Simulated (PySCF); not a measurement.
Compound: C5H10 (charge +1 and doublet state).
Cartesian coordinates in Å at the GFN2-xTB level; atoms count from 1:
```xyz
15
C5H10 angstrom
C      2.180    0.102   -0.179
C      1.055   -0.622   -0.087
C     -0.290   -0.106    0.287
C     -0.571    1.349   -0.004
C     -1.442   -1.036   -0.025
H      2.271    1.110    0.199
H      3.065   -0.297   -0.654
H      1.087   -1.688   -0.287
H     -0.175   -0.178    1.399
H      0.209    2.006    0.375
H     -1.528    1.649    0.416
H     -0.631    1.518   -1.082
H     -1.634   -1.036   -1.102
H     -2.364   -0.699    0.446
H     -1.238   -2.061    0.277
```

The hyperfine couplings belong to this conformer and change with its torsions.

As a line formula: `[CH2][CH+]C(C)C` [radical] (charge +1).

Computed, not measured: UKS B3LYP, pcH-1 on C H, non-relativistic, mean-field spin-orbit, GIAO in PySCF 2.14.0. Geometry: GFN2-xTB, one conformer, isolated ion. Couplings are sensitive to structure, and on GFN2-xTB geometries they can be far from those on DFT ones, by a factor of two or more for some ions and for spin on atoms past the first row. The frame is twisted about the C1–C2 bond at this geometry (dihedral H6–C1–C2–C3 = 13°); couplings at other torsion angles weren't computed.

Task: What are Nα, Nβ and the exact ⟨S²⟩?

Result: 39 electrons with 2S = 1: 20 α and 19 β; S(S+1) = 0.75.

Mulliken spin populations, one withheld:

| atom | bound to | population |
| --- | --- | --- |
| C1 | C2, H6, H7 | +0.5436 |
| C2 | C1, C3, H8 | ? |
| C3 | C2, C4, C5, H9 | +0.0451 |
| C4 | C3, H10, H11, H12 | +0.0104 |
| C5 | C3, H13, H14, H15 | +0.0140 |
| H6 | C1 | -0.0152 |
| H7 | C1 | -0.0163 |
| H8 | C2 | +0.0002 |
| H9 | C3 | +0.1310 |
| H10 | C4 | +0.0033 |
| H11 | C4 | -0.0013 |
| H12 | C4 | +0.0210 |
| H13 | C5 | +0.0267 |
| H14 | C5 | +0.0003 |
| H15 | C5 | +0.0004 |

Task: What does C2 hold?

Result: 1 − (0.7632) gives +0.237, since all populations sum to 2S.

Task: Sum the populations by element and by sign.

Result: Carbon +0.85, hydrogen +0.15. The positive populations sum to 1.03, the negative ones to -0.03.

Task: The run gives ⟨S²⟩ = 0.7545. What does that say of the overlap of α and β orbitals, and of the weight of higher spin?

Result: Σ|⟨iα|jβ⟩|² over occupied orbitals = Nβ − [⟨S²⟩ − S(S+1)] = 19 − 0.0045 = 18.9955. If the quartet state (S + 1) were the only admixture, its weight would be 0.0045/(2S + 2) = 0.15 %.

Task: What Fermi-contact NMR shifts do the couplings of C1, C2, C3, C4/C5, H6, H7, H8 imply at 350 K (Curie law, g = gₑ)?

Result: δ = a_FC·h·gₑ μB S(S+1)/(3 g_N μN kT), with k/h = 20836.6 MHz/K:

```
nuclei  isotope  a_FC (MHz)     g_N  contact shift (ppm)
    C1      13C       31.10  1.4048                +2790
    C2      13C        1.31  1.4048                 +118
    C3      13C        2.10  1.4048                 +189
 C4/C5      13C        5.32  1.4048                 +477
    H6       1H      -18.05  5.5857                 -407
    H7       1H      -16.30  5.5857                 -368
    H8       1H        9.21  5.5857                 +208
```

All at the stated temperature. Entries for several nuclei are means.

Class means assume fast exchange of nuclei equivalent by connectivity; if that motion is slow, each nucleus keeps its own coupling. H6 and H7 aren't averaged: C1 is flat or nearly so (angle sum 360°), and its turn about the short C1–C2 bond (1.34 Å) is taken as slow.

The SMILES `[CH2][CH+]C(C)C` draws the unpaired electron on C1, whose computed spin population is only +0.54.

Cost: the PySCF run behind this (15 atoms in its input) took 30 s on one thread of Arm Neoverse V2, with a peak memory of 0.81 GiB. The host was shared with other jobs, which can slow a run.
